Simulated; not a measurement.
Saddle point of CH₂OS₂, singlet (CH₂OS₂ ([O][C]([SH])[SH]) → CH₂OS₂ ([OH][C]([S])[SH]); bonds formed: H1–O5; bonds broken: H1–S2), PBE0-D4/def2-TZVP structure:

```
6
angstrom
H 1.3495 0.6050 0.8176
S 1.4584 0.8575 -0.8020
C 0.1093 0.0734 -0.1357
S -1.2380 -0.5201 -1.0381
O 0.2129 -0.0243 1.1202
H -1.8922 -0.9913 0.0380
```

Energies are electronic, without zero-point energy. Barriers and step energies count from the start structure reached by relaxing down the imaginary mode; all methods use the PBE0-D4 structures, on which another method's saddle can fall below an end. Basis: def2-TZVPP, with def2-QZVPP for the basis limit; cores frozen in the correlated methods. B3LYP uses VWN-RPA correlation. Extrapolation: Hartree–Fock as exp(−7.88 √X), correlation as X^−2.97.

```
      method  barrier (kJ/mol)  step energy (kJ/mol)
       SPW92              96.2                  10.4
      PBE-D4             115.9                  21.8
     BLYP-D4             130.0                  25.8
   r2SCAN-D4             127.3                  20.9
      B97M-V                 ?                  19.6
     PBE0-D4             129.1                  17.3
    B3LYP-D4                 ?                  21.3
  r2SCAN0-D4             135.7                  16.4
    BHLYP-D4             155.9                  17.6
CAM-B3LYP-D4                 ?                  19.8
     wB97X-V             141.8                  22.1
     wB97M-V             136.5                  16.7
      B2PLYP             136.0                  19.5
    PBE-QIDH             133.3                  14.8
  RPA on PBE             135.2                  21.5
          HF             190.7                  21.8
         MP2             127.8                  14.9
        CCSD             149.2                  19.0
     CCSD(T)             137.9                  18.4
```

Task: Fill in the withheld barriers. (To be estimated.)

Result: Computed: B3LYP-D4 139.1; CAM-B3LYP-D4 141.2; B97M-V 137.5 kJ/mol. Each is the energy of the saddle less that of the start structure, by the same method.

For comparison, the barrier by CCSD(T) at an estimated basis limit (MP2 extrapolated from triple and quadruple zeta, plus CCSD(T) − MP2 in triple zeta) is 135.1 kJ/mol.

The T1 diagnostic stays at or below 0.020.

Labels in which every atom is bracketed show which atoms are joined, not bond orders.

For scale, one of the runs: CCSD(T)/def2-TZVPP, 174 basis functions, launched by `dft run in.yaml --threads 2 --pin off --events-out ev --progress --plain --max-ram 4352MiB`. Time: 39 s of wall clock on 2 CPU threads of an Arm Neoverse V1; the host was shared. Peak host memory: 1.5 GiB.
